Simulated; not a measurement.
Nudged elastic band run: C2H6N

Input:

```yaml
crystal:
  periodic: [false, false, false]
  atoms:
    - { symbol: C, position_ang: [-0.555608, 0.653591, -0.584365] }
    - { symbol: C, position_ang: [0.396817, -0.326325, 0.074309] }
    - { symbol: "N", position_ang: [0.042083, -0.605794, 1.430088] }
    - { symbol: H, position_ang: [-1.581275, 0.255344, -0.577359] }
    - { symbol: H, position_ang: [-0.268733, 0.855463, -1.627493] }
    - { symbol: H, position_ang: [-0.565462, 1.607633, -0.036212] }
    - { symbol: H, position_ang: [1.439809, 0.059389, 0.026303] }
    - { symbol: H, position_ang: [0.440053, -1.272971, -0.50969] }
    - { symbol: H, position_ang: [0.740914, -1.272629, 1.787317] }
magnetization:
  spin_polarized: true
  initial_magnetization: 1
basis:
  gaussian: { orbitals: def2-SVP }
hamiltonian:
  xc: pbe0
  dispersion: d4
neb:
  order_check: false
  images: 5
  f_tol: 0.05
  max_iterations: 60
  final_atoms:
    - { symbol: C, position_ang: [-0.19068643, 0.92286713, -0.84241605] }
    - { symbol: C, position_ang: [0.39365818, -0.22845356, -0.11356813] }
    - { symbol: "N", position_ang: [-0.28095432, -0.45538319, 1.14995048] }
    - { symbol: H, position_ang: [-1.24073136, -0.7528185, 0.98413664] }
    - { symbol: H, position_ang: [-0.01661122, 1.05413406, -1.91289687] }
    - { symbol: H, position_ang: [-0.63311214, 1.74297365, -0.27075079] }
    - { symbol: H, position_ang: [1.46150178, -0.01438526, 0.1121667] }
    - { symbol: H, position_ang: [0.42501671, -1.11066641, -0.79336577] }
    - { symbol: H, position_ang: [0.17051681, -1.20456692, 1.66964178] }
  initial_path:
    images:
      - { positions_ang: [[-0.555608, 0.653591, -0.584365], [0.396817, -0.326325, 0.074309], [0.042083, -0.605794, 1.430088], [-1.581275, 0.255344, -0.577359], [-0.268733, 0.855463, -1.627493], [-0.565462, 1.607633, -0.036212], [1.439809, 0.059389, 0.026303], [0.440053, -1.272971, -0.50969], [0.740914, -1.272629, 1.787317]] }
      - { positions_ang: [[-0.54896437, 0.64943738, -0.63512499], [0.37499011, -0.31811367, 0.03415963], [-0.04034979, -0.60474859, 1.37544523], [-1.36600846, 0.16207441, -0.27462091], [-0.24354556, 0.87228756, -1.67487033], [-0.59742827, 1.61926382, -0.09039514], [1.41566382, 0.0845063, 0.02327301], [0.44487168, -1.24528054, -0.55781643], [0.64936885, -1.26572568, 1.78284793]] }
      - { positions_ang: [[-0.54232073, 0.64528376, -0.68588499], [0.35316322, -0.30990233, -0.00598974], [-0.12278259, -0.60370317, 1.32080246], [-1.15074193, 0.06880482, 0.02811718], [-0.21835812, 0.88911212, -1.72224766], [-0.62939454, 1.63089463, -0.14457829], [1.39151864, 0.10962361, 0.02024302], [0.44969036, -1.21759008, -0.60594286], [0.55782369, -1.25882236, 1.77837887]] }
      - { positions_ang: [[-0.5356771, 0.64113014, -0.73664498], [0.33133633, -0.301691, -0.04613911], [-0.20521538, -0.60265776, 1.2661597], [-0.93547539, -0.02446476, 0.33085527], [-0.19317068, 0.90593668, -1.76962499], [-0.66136081, 1.64252545, -0.19876143], [1.36737346, 0.13474091, 0.01721303], [0.45450904, -1.18989962, -0.65406929], [0.46627854, -1.25191903, 1.7739098]] }
      - { positions_ang: [[-0.42068021, 0.73504247, -0.771902], [0.35211028, -0.27727852, -0.06861545], [-0.2304617, -0.55356623, 1.22742329], [-1.03722738, -0.26724934, 0.54861573], [-0.13431753, 0.9553358, -1.81738228], [-0.65194459, 1.67600818, -0.22275789], [1.39874957, 0.08503219, 0.04886426], [0.44467826, -1.16348855, -0.70050145], [0.36769129, -1.236135, 1.7391538]] }
      - { positions_ang: [[-0.30568332, 0.8289548, -0.80715903], [0.37288423, -0.25286604, -0.09109179], [-0.25570801, -0.50447471, 1.18868689], [-1.13897937, -0.51003392, 0.76637618], [-0.07546438, 1.00473493, -1.86513957], [-0.64252837, 1.70949091, -0.24675434], [1.43012568, 0.03532347, 0.08051548], [0.43484748, -1.13707748, -0.74693361], [0.26910405, -1.22035096, 1.70439779]] }
      - { positions_ang: [[-0.19068643, 0.92286713, -0.84241605], [0.39365818, -0.22845356, -0.11356813], [-0.28095432, -0.45538319, 1.14995048], [-1.24073136, -0.7528185, 0.98413664], [-0.01661122, 1.05413406, -1.91289687], [-0.63311214, 1.74297365, -0.27075079], [1.46150178, -0.01438526, 0.1121667], [0.42501671, -1.11066641, -0.79336577], [0.17051681, -1.20456692, 1.66964178]] }
```

Command:

```bash
$ dft run input.yaml --threads 2 --pin off --max-ram 3072MiB --backend cpu --events-out ev --progress --plain --runs-dir out
```

Output, in part (warnings, iteration lines, the closing report on the highest movable image, with atoms numbered from 0):

```
NEB end point (image 0): max|allowed force component| = 1.402e-2 eV/Å (the criterion of neb.relax_end_points is 1.000e-2)
NEB end point (image 6): max|allowed force component| = 7.760e-3 eV/Å (the criterion of neb.relax_end_points is 1.000e-2)
NEB iter   1: max|band force component| = 5.698e0 eV/Å  barrier→ = 4.5911 eV  barrier← = 4.4645 eV  Δτ_max = 0.2000 Å  (234 SCF iters)
NEB iter   2: max|band force component| = 3.633e0 eV/Å  barrier→ = 3.1795 eV  barrier← = 3.0528 eV  Δτ_max = 0.2000 Å  (173 SCF iters)
NEB iter   3: max|band force component| = 1.271e0 eV/Å  barrier→ = 2.2572 eV  barrier← = 2.1306 eV  Δτ_max = 0.1979 Å  (170 SCF iters)
NEB iter   4: max|band force component| = 8.544e-1 eV/Å  barrier→ = 1.8226 eV  barrier← = 1.6960 eV  Δτ_max = 0.1990 Å  (168 SCF iters)
NEB iter   5: max|band force component| = 7.100e-1 eV/Å  barrier→ = 1.4172 eV  barrier← = 1.2905 eV  Δτ_max = 0.1965 Å  (164 SCF iters)
NEB iter   6: max|band force component| = 5.383e-1 eV/Å  barrier→ = 1.1511 eV  barrier← = 1.0245 eV  Δτ_max = 0.1963 Å  (166 SCF iters)
NEB iter   7: max|band force component| = 7.723e-1 eV/Å  barrier→ = 1.0346 eV  barrier← = 0.9080 eV  Δτ_max = 0.1004 Å  (157 SCF iters)
NEB iter   8: max|band force component| = 1.989e0 eV/Å  barrier→ = 1.0045 eV  barrier← = 0.8778 eV  CI = image 3  Δτ_max = 0.1007 Å  (162 SCF iters)
NEB iter   9: max|band force component| = 2.063e0 eV/Å  barrier→ = 1.1095 eV  barrier← = 0.9828 eV  CI = image 3  Δτ_max = 0.1997 Å  (162 SCF iters)
NEB iter  10: max|band force component| = 1.821e0 eV/Å  barrier→ = 1.5110 eV  barrier← = 1.3843 eV  CI = image 3  Δτ_max = 0.2000 Å  (158 SCF iters)
NEB iter  11: max|band force component| = 8.648e-1 eV/Å  barrier→ = 1.6122 eV  barrier← = 1.4856 eV  CI = image 3  Δτ_max = 0.1985 Å  (162 SCF iters)
NEB iter  12: max|band force component| = 1.050e0 eV/Å  barrier→ = 1.6217 eV  barrier← = 1.4951 eV  CI = image 3  Δτ_max = 0.1007 Å  (159 SCF iters)
NEB iter  13: max|band force component| = 1.177e0 eV/Å  barrier→ = 1.5968 eV  barrier← = 1.4702 eV  CI = image 3  Δτ_max = 0.0503 Å  (164 SCF iters)
NEB iter  14: max|band force component| = 2.795e-1 eV/Å  barrier→ = 1.5963 eV  barrier← = 1.4697 eV  CI = image 3  Δτ_max = 0.1008 Å  (161 SCF iters)
NEB iter  15: max|band force component| = 2.444e-1 eV/Å  barrier→ = 1.5960 eV  barrier← = 1.4694 eV  CI = image 3  Δτ_max = 0.1976 Å  (156 SCF iters)
NEB iter  16: max|band force component| = 3.192e-1 eV/Å  barrier→ = 1.5960 eV  barrier← = 1.4694 eV  CI = image 3  Δτ_max = 0.1004 Å  (148 SCF iters)
NEB iter  17: max|band force component| = 2.739e-1 eV/Å  barrier→ = 1.5960 eV  barrier← = 1.4694 eV  CI = image 3  Δτ_max = 0.0999 Å  (148 SCF iters)
NEB iter  18: max|band force component| = 2.825e-1 eV/Å  barrier→ = 1.5960 eV  barrier← = 1.4694 eV  CI = image 3  Δτ_max = 0.1006 Å  (148 SCF iters)
NEB iter  19: max|band force component| = 3.068e-1 eV/Å  barrier→ = 1.5960 eV  barrier← = 1.4694 eV  CI = image 3  Δτ_max = 0.1967 Å  (150 SCF iters)
NEB iter  20: max|band force component| = 3.610e-1 eV/Å  barrier→ = 1.5960 eV  barrier← = 1.4694 eV  CI = image 3  Δτ_max = 0.0998 Å  (151 SCF iters)
NEB iter  21: max|band force component| = 3.901e-1 eV/Å  barrier→ = 1.5960 eV  barrier← = 1.4694 eV  CI = image 3  Δτ_max = 0.0504 Å  (145 SCF iters)
NEB iter  22: max|band force component| = 3.399e-1 eV/Å  barrier→ = 1.5960 eV  barrier← = 1.4694 eV  CI = image 3  Δτ_max = 0.1006 Å  (148 SCF iters)
NEB iter  23: max|band force component| = 3.054e-1 eV/Å  barrier→ = 1.5960 eV  barrier← = 1.4694 eV  CI = image 3  Δτ_max = 0.2000 Å  (146 SCF iters)
NEB iter  24: max|band force component| = 3.478e-1 eV/Å  barrier→ = 1.5960 eV  barrier← = 1.4694 eV  CI = image 3  Δτ_max = 0.1973 Å  (140 SCF iters)
NEB iter  25: max|band force component| = 2.615e-1 eV/Å  barrier→ = 1.5960 eV  barrier← = 1.4694 eV  CI = image 3  Δτ_max = 0.1754 Å  (141 SCF iters)
NEB iter  26: max|band force component| = 3.533e-1 eV/Å  barrier→ = 1.5960 eV  barrier← = 1.4694 eV  CI = image 3  Δτ_max = 0.0456 Å  (144 SCF iters)
NEB iter  27: max|band force component| = 1.038e-1 eV/Å  barrier→ = 1.5960 eV  barrier← = 1.4694 eV  CI = image 3  Δτ_max = 0.0304 Å  (143 SCF iters)
NEB iter  28: max|band force component| = 3.190e-2 eV/Å  barrier→ = 1.5960 eV  barrier← = 1.4694 eV  CI = image 3  Δτ_max = 0.0000 Å  (284 SCF iters)
Total energy: -3651.45524436 eV, -134.1885051850 hartree
Atom 0 at    -0.438246     0.612385    -0.547509 Å, force     0.000000     0.000007     0.000003 eV/Å
Atom 1 at     0.723856    -0.192072    -0.033540 Å, force    -0.000000    -0.000002     0.000002 eV/Å
Atom 2 at    -0.015314    -0.559413     1.201159 Å, force    -0.000005    -0.000023    -0.000001 eV/Å
Atom 3 at    -0.871307     0.311351     0.737743 Å, force     0.000007    -0.000002    -0.000003 eV/Å
Atom 4 at    -1.098956     0.140324    -1.282889 Å, force     0.000006    -0.000004    -0.000006 eV/Å
Atom 5 at    -0.333775     1.700486    -0.629560 Å, force    -0.000005     0.000005     0.000001 eV/Å
Atom 6 at     1.611065     0.409341     0.213879 Å, force    -0.000003     0.000004    -0.000006 eV/Å
Atom 7 at     1.038116    -1.043690    -0.656233 Å, force    -0.000001    -0.000001     0.000003 eV/Å
Atom 8 at    -0.526842    -1.425013     0.979848 Å, force     0.000001     0.000016     0.000007 eV/Å
Dipole moment:    -0.047690    -0.113011    -0.305960 e Å
```

The forces met the threshold. The profile has 3 maxima (images 1, 3, 5) with wells between them (images 2, 4): this band takes more than one step, which may be the mechanism or a detour left from its start path. Neighbouring images differ by up to 1.5 eV, so the band resolves the path poorly. A vibrational analysis at the climbing image gives one clearly imaginary mode, 2038i cm⁻¹: a first-order saddle point.

Final band (atoms are numbered from 1 in the order of the input):

```json
{"image": "0", "path coordinate (Å)": "0.00", "energy (eV)": "0.00", "C1–H4 (Å)": "1.10", "N3–H4 (Å)": "2.72"}
{"image": "1", "path coordinate (Å)": "2.48", "energy (eV)": "0.10", "C1–H4 (Å)": "1.10", "N3–H4 (Å)": "3.38"}
{"image": "2", "path coordinate (Å)": "4.97", "energy (eV)": "0.06", "C1–H4 (Å)": "1.10", "N3–H4 (Å)": "2.92"}
{"image": "3", "path coordinate (Å)": "7.45", "energy (eV)": "1.60", "C1–H4 (Å)": "1.39", "N3–H4 (Å)": "1.31"}
{"image": "4", "path coordinate (Å)": "9.69", "energy (eV)": "0.13", "C1–H4 (Å)": "2.74", "N3–H4 (Å)": "1.02"}
{"image": "5", "path coordinate (Å)": "11.92", "energy (eV)": "0.20", "C1–H4 (Å)": "2.72", "N3–H4 (Å)": "1.02"}
{"image": "6", "path coordinate (Å)": "14.15", "energy (eV)": "0.13", "C1–H4 (Å)": "2.69", "N3–H4 (Å)": "1.02"}
```

The run took 3 min on 2 threads of Intel(R) Xeon(R) Platinum 8559C (Emerald Rapids), on a shared host, peak memory 0.18 GiB.
